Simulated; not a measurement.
# The pair FH···CH₃Cl: a pair, distance and slip, part 2 of 2

A grid of calculations on the pair FH···CH₃Cl, to see where the energy is lowest and how it rises around there.

RKS PBE0-D4/def2-TZVPD. Earlier steps stand in the parts before.

## Step 6: The run at (2.209 Å, 0.00 Å)

The input, input.yaml:

```yaml
crystal:
  periodic: [false, false, false]
  atoms:
    - { symbol: F, position_ang: [-0.220879, 0.242629, -2.579673] }
    - { symbol: H, position_ang: [0.393033, 0.136894, -1.885055] }
    - { symbol: C, position_ang: [-0.175747, -0.070515, 0.953426] }
    - { symbol: Cl, position_ang: [1.375265, -0.110871, 0.077982] }
    - { symbol: H, position_ang: [0.03586, -0.202399, 2.011158] }
    - { symbol: H, position_ang: [-0.798562, -0.878777, 0.57977] }
    - { symbol: H, position_ang: [-0.645139, 0.892188, 0.769906] }
basis:
  gaussian: { orbitals: def2-TZVPD }
hamiltonian:
  xc: pbe0
  dispersion: d4
output:
  forces: true
```

Launch:

```bash
$ dft run input.yaml --threads 1 --pin off --max-ram 2560MiB --backend cpu --events-out ev --progress --plain --runs-dir out
```

What it wrote:

```text
Warning: RAYON_NUM_THREADS=1 ignored (pool sized by the plan → 1); use --threads N
Engine: dft, aarch64-unknown-linux-gnu
Functional definition: PBE0
  parameter a = 0.25
  parameter kappa = 0.804
  parameter beta = 0.06672455060314922
  exchange = (1 - a)*pbe_x(kappa = kappa, mu = beta*pi^2/3) + a*exact_x
  correlation = pbe_c(beta = beta)
883 factors; their error is unknown
mean field evaluation 1: about -16331.8284 eV, gradient 4.8e1 eV
mean field evaluation 2: about -16328.6103 eV, gradient 6.5e1 eV
mean field evaluation 4: about -16336.0062 eV, gradient 2.0e0 eV
mean field evaluation 8: about -16336.0399 eV, gradient 4.0e-2 eV
mean field -16336.03987820 eV, -600.3383925583 hartree, gradient 1.4e-5 eV, S^2 0.000000; 0 other end points of the search recorded, 0 dependent functions left out
the calculation of the forces begins
reference -16336.03992354 eV, -600.3383942244 hartree; 18, 18 occupied and 141, 141 virtual orbitals, 883 factors
Total energy: -16336.10335801 eV, -600.3407253981 hartree
Atom 0 at    -0.220879     0.242629    -2.579673 Å, force     0.042280    -0.007942     0.055640 eV/Å
Atom 1 at     0.393033     0.136894    -1.885055 Å, force    -0.021222     0.003191    -0.020322 eV/Å
Atom 2 at    -0.175747    -0.070515     0.953426 Å, force     0.007374    -0.000328    -0.001269 eV/Å
Atom 3 at     1.375265    -0.110871     0.077982 Å, force    -0.021554     0.005026    -0.036995 eV/Å
Atom 4 at     0.035860    -0.202399     2.011158 Å, force    -0.003837     0.000371    -0.000536 eV/Å
Atom 5 at    -0.798562    -0.878777     0.579770 Å, force    -0.001688    -0.000518     0.001678 eV/Å
Atom 6 at    -0.645139     0.892188     0.769906 Å, force    -0.001353     0.000201     0.001804 eV/Å
Dipole moment:    -0.076113    -0.050566     0.647310 e Å
```

It took 4 s on 1 thread of Arm Neoverse V2, shared host; peak memory 0.26 GiB.

On the map this point reads −22.0 kJ/mol.

## Step 7: The run at (3.221 Å, −2.20 Å)

input.yaml: that of step 6 with these lines changed.

```diff
@@ -3,4 +3,4 @@
   atoms:
-    - { symbol: F, position_ang: [-0.220879, 0.242629, -2.579673] }
-    - { symbol: H, position_ang: [0.393033, 0.136894, -1.885055] }
+    - { symbol: F, position_ang: [-2.634432, 0.417655, -2.488728] }
+    - { symbol: H, position_ang: [-2.02052, 0.31192, -1.794111] }
     - { symbol: C, position_ang: [-0.175747, -0.070515, 0.953426] }
```

Launch:

```bash
$ dft run input.yaml --threads 1 --pin off --max-ram 2560MiB --backend cpu --events-out ev --progress --plain --runs-dir out
```

What it wrote:

```text
Warning: RAYON_NUM_THREADS=1 ignored (pool sized by the plan → 1); use --threads N
[... 7 set-up lines as earlier in the session ...]
883 factors; their error is unknown
mean field evaluation 1: about -16331.6713 eV, gradient 4.7e1 eV
mean field evaluation 2: about -16328.7963 eV, gradient 6.3e1 eV
mean field evaluation 4: about -16335.7910 eV, gradient 1.7e0 eV
mean field evaluation 8: about -16335.8236 eV, gradient 4.1e-2 eV
mean field -16335.82355623 eV, -600.3304428725 hartree, gradient 3.6e-5 eV, S^2 0.000000; 0 other end points of the search recorded, 0 dependent functions left out
the calculation of the forces begins
reference -16335.82360628 eV, -600.3304447120 hartree; 18, 18 occupied and 141, 141 virtual orbitals, 883 factors
Total energy: -16335.87441869 eV, -600.3323120334 hartree
Atom 0 at    -2.634432     0.417655    -2.488728 Å, force     0.439787    -0.080562     0.547568 eV/Å
Atom 1 at    -2.020520     0.311920    -1.794111 Å, force    -0.412407     0.080000    -0.556641 eV/Å
Atom 2 at    -0.175747    -0.070515     0.953426 Å, force     0.252561    -0.002932    -0.138060 eV/Å
Atom 3 at     1.375265    -0.110871     0.077982 Å, force    -0.131155     0.008786     0.017607 eV/Å
Atom 4 at     0.035860    -0.202399     2.011158 Å, force    -0.095437     0.005133     0.014659 eV/Å
Atom 5 at    -0.798562    -0.878777     0.579770 Å, force    -0.031645    -0.061487     0.052807 eV/Å
Atom 6 at    -0.645139     0.892188     0.769906 Å, force    -0.021703     0.051063     0.062060 eV/Å
Dipole moment:    -0.062521    -0.038824     0.504933 e Å
```

It took 3.7 s on 1 thread of Arm Neoverse V2, shared host; peak memory 0.25 GiB.

On the map this point reads 0.08 kJ/mol.

## Step 8: Point (2.209 Å, −1.76 Å)

input.yaml: that of step 7 with these lines changed.

```diff
@@ -3,4 +3,4 @@
   atoms:
-    - { symbol: F, position_ang: [-2.634432, 0.417655, -2.488728] }
-    - { symbol: H, position_ang: [-2.02052, 0.31192, -1.794111] }
+    - { symbol: F, position_ang: [-1.791733, 0.291844, -1.787463] }
+    - { symbol: H, position_ang: [-1.177821, 0.186109, -1.092845] }
     - { symbol: C, position_ang: [-0.175747, -0.070515, 0.953426] }
```

Launch:

```bash
$ dft run input.yaml --threads 1 --pin off --max-ram 2560MiB --backend cpu --events-out ev --progress --plain --runs-dir out
```

What it wrote:

```text
Warning: RAYON_NUM_THREADS=1 ignored (pool sized by the plan → 1); use --threads N
[... 7 set-up lines as earlier in the session ...]
883 factors; their error is unknown
mean field evaluation 1: about -16331.9558 eV, gradient 4.6e1 eV
mean field evaluation 2: about -16329.5428 eV, gradient 5.9e1 eV
mean field evaluation 4: about -16335.7823 eV, gradient 1.6e0 eV
mean field evaluation 8: about -16335.8141 eV, gradient 4.1e-2 eV
mean field -16335.81409088 eV, -600.3300950273 hartree, gradient 1.2e-5 eV, S^2 0.000000; 0 other end points of the search recorded, 0 dependent functions left out
the calculation of the forces begins
reference -16335.81413688 eV, -600.3300967177 hartree; 18, 18 occupied and 141, 141 virtual orbitals, 883 factors
Total energy: -16335.87753860 eV, -600.3324266881 hartree
Atom 0 at    -1.791733     0.291844    -1.787463 Å, force     0.331567    -0.063630     0.452000 eV/Å
Atom 1 at    -1.177821     0.186109    -1.092845 Å, force    -0.327236     0.081173    -0.600328 eV/Å
Atom 2 at    -0.175747    -0.070515     0.953426 Å, force     0.333508    -0.004831    -0.104055 eV/Å
Atom 3 at     1.375265    -0.110871     0.077982 Å, force    -0.111348     0.009495    -0.003200 eV/Å
Atom 4 at     0.035860    -0.202399     2.011158 Å, force    -0.141603     0.006949     0.008865 eV/Å
Atom 5 at    -0.798562    -0.878777     0.579770 Å, force    -0.054888    -0.152884     0.115444 eV/Å
Atom 6 at    -0.645139     0.892188     0.769906 Å, force    -0.030000     0.123729     0.131274 eV/Å
Dipole moment:    -0.023003    -0.045631     0.547144 e Å
```

Run time: 3.9 s. Hardware: 1 thread of Arm Neoverse V2, shared host; peak memory 0.26 GiB.

That is −0.22 kJ/mol from the zero.

## Step 9: All points together

121 points were computed. Energies in kJ/mol, from the two partners far apart, frozen as in the relaxed pair, each in its own basis (no counterpoise correction):

| sideways slip of F1, H2 (Å) ↓, separation of Cl4 and H2 along their line in the relaxed pair (Å) → | 1.821 | 1.877 | 1.968 | 2.081 | 2.209 | 2.352 | 2.506 | 2.671 | 2.846 | 3.029 | 3.221 |
| --- | --- | --- | --- | --- | --- | --- | --- | --- | --- | --- | --- |
| 2.20 | −2.8 | −3.2 | −3.7 | −4.1 | −4.4 | −4.6 | −4.6 | −4.4 | −4.2 | −3.9 | −3.6 |
| 1.76 | −2.8 | −3.8 | −5.0 | −6.1 | −6.7 | −7.0 | −6.9 | −6.6 | −6.1 | −5.5 | −4.9 |
| 1.32 | −2.6 | −4.7 | −7.2 | −9.1 | −10.1 | −10.4 | −10.1 | −9.4 | −8.5 | −7.5 | −6.5 |
| 0.88 | −3.4 | −6.9 | −10.9 | −13.6 | −14.9 | −14.9 | −14.0 | −12.7 | −11.1 | −9.5 | −8.0 |
| 0.44 | −6.5 | −10.9 | −15.8 | −18.8 | −19.8 | −19.2 | −17.5 | −15.3 | −13.0 | −10.9 | −9.0 |
| 0.00 | −10.1 | −14.5 | −19.0 | −21.6 | −22.0 | −20.8 | −18.6 | −16.0 | −13.4 | −11.0 | −8.9 |
| −0.44 | −9.6 | −13.2 | −16.9 | −19.0 | −19.2 | −18.1 | −16.1 | −13.9 | −11.6 | −9.6 | −7.8 |
| −0.88 | −2.2 | −5.4 | −8.9 | −11.3 | −12.2 | −12.0 | −11.1 | −9.8 | −8.4 | −7.0 | −5.7 |
| −1.32 | 7.9 | 4.4 | 0.3 | −2.9 | −4.9 | −5.7 | −5.8 | −5.4 | −4.8 | −4.1 | −3.4 |
| −1.76 | 13.4 | 9.8 | 5.5 | 2.0 | −0.2 | −1.5 | −2.0 | −2.1 | −1.9 | −1.7 | −1.4 |
| −2.20 | 12.0 | 9.2 | 5.9 | 3.2 | 1.5 | 0.5 | 0.1 | −0.1 | −0.1 | 0.0 | 0.1 |

On the same grid, largest force on an atom (eV/Å):

| sideways slip of F1, H2 (Å) ↓, separation of Cl4 and H2 along their line in the relaxed pair (Å) → | 1.821 | 1.877 | 1.968 | 2.081 | 2.209 | 2.352 | 2.506 | 2.671 | 2.846 | 3.029 | 3.221 |
| --- | --- | --- | --- | --- | --- | --- | --- | --- | --- | --- | --- |
| 2.20 | 0.70 | 0.70 | 0.69 | 0.69 | 0.68 | 0.67 | 0.67 | 0.67 | 0.67 | 0.67 | 0.67 |
| 1.76 | 0.70 | 0.69 | 0.68 | 0.66 | 0.65 | 0.64 | 0.64 | 0.64 | 0.65 | 0.66 | 0.66 |
| 1.32 | 0.65 | 0.63 | 0.62 | 0.60 | 0.59 | 0.58 | 0.58 | 0.60 | 0.62 | 0.64 | 0.65 |
| 0.88 | 0.94 | 0.75 | 0.52 | 0.45 | 0.45 | 0.46 | 0.50 | 0.55 | 0.59 | 0.62 | 0.64 |
| 0.44 | 1.13 | 0.87 | 0.55 | 0.28 | 0.24 | 0.31 | 0.42 | 0.51 | 0.57 | 0.61 | 0.63 |
| 0.00 | 1.08 | 0.83 | 0.49 | 0.18 | 0.07 | 0.27 | 0.40 | 0.50 | 0.56 | 0.61 | 0.63 |
| −0.44 | 0.79 | 0.58 | 0.32 | 0.25 | 0.23 | 0.35 | 0.46 | 0.54 | 0.59 | 0.62 | 0.65 |
| −0.88 | 0.64 | 0.59 | 0.53 | 0.48 | 0.45 | 0.48 | 0.55 | 0.60 | 0.63 | 0.65 | 0.67 |
| −1.32 | 0.84 | 0.79 | 0.72 | 0.66 | 0.62 | 0.61 | 0.62 | 0.65 | 0.67 | 0.68 | 0.69 |
| −1.76 | 0.87 | 0.82 | 0.77 | 0.72 | 0.69 | 0.67 | 0.67 | 0.68 | 0.69 | 0.70 | 0.70 |
| −2.20 | 0.77 | 0.74 | 0.71 | 0.69 | 0.68 | 0.68 | 0.68 | 0.69 | 0.70 | 0.71 | 0.71 |

On the same grid, dipole moment (D):

```tsv
sideways slip of F1, H2 (Å) ↓, separation of Cl4 and H2 along their line in the relaxed pair (Å) →	1.821	1.877	1.968	2.081	2.209	2.352	2.506	2.671	2.846	3.029	3.221
2.20	2.60	2.60	2.60	2.60	2.60	2.59	2.58	2.57	2.56	2.54	2.53
1.76	2.76	2.75	2.75	2.74	2.72	2.70	2.68	2.65	2.63	2.60	2.58
1.32	2.98	2.97	2.95	2.92	2.88	2.84	2.79	2.75	2.70	2.66	2.63
0.88	3.24	3.22	3.17	3.11	3.04	2.97	2.90	2.84	2.77	2.72	2.67
0.44	3.43	3.39	3.32	3.24	3.15	3.06	2.97	2.89	2.81	2.75	2.69
0.00	3.42	3.38	3.31	3.23	3.14	3.05	2.96	2.88	2.80	2.74	2.68
−0.44	3.22	3.19	3.14	3.08	3.02	2.95	2.88	2.81	2.75	2.69	2.65
−0.88	2.97	2.96	2.93	2.89	2.85	2.81	2.76	2.71	2.67	2.63	2.60
−1.32	2.82	2.80	2.78	2.75	2.72	2.69	2.66	2.62	2.59	2.57	2.54
−1.76	2.76	2.74	2.71	2.67	2.64	2.61	2.58	2.55	2.53	2.51	2.49
−2.20	2.67	2.65	2.63	2.59	2.56	2.53	2.51	2.49	2.47	2.46	2.45
```

## Step 10: Outcome

The summary covers parts 1 to 2.

| quantity | value |
| --- | --- |
| lowest point | (2.209 Å, 0.00 Å), −22.0 kJ/mol |
| highest computed point | (1.821 Å, −1.76 Å), 35.5 kJ/mol above the lowest |
| largest force on an atom (eV/Å) | 0.07 at (2.209 Å, 0.00 Å) to 1.13 at (1.821 Å, 0.44 Å); 0.07 at the lowest point |
| dipole moment (D) | 2.45 at (3.221 Å, −2.20 Å) to 3.43 at (1.821 Å, 0.44 Å); 3.14 at the lowest point |
| time for the whole task | 8.7 min on 1 thread, shared host |

In words: The lowest computed point is at (2.209 Å, 0.00 Å), −22.0 kJ/mol from the two partners far apart, frozen as in the relaxed pair, each in its own basis (no counterpoise correction). No other kind of well shows on this grid. The highest computed point, (1.821 Å, −1.76 Å), lies 35.5 kJ/mol above the lowest. Round the minimum the valley is somewhat tilted: raising the first coordinate shifts the best value of sideways slip of F1, H2 upwards (coupling k₁₂/√(k₁₁k₂₂) about −0.1). No counterpoise correction was made, so wells between separate parts tend to come out somewhat too deep.
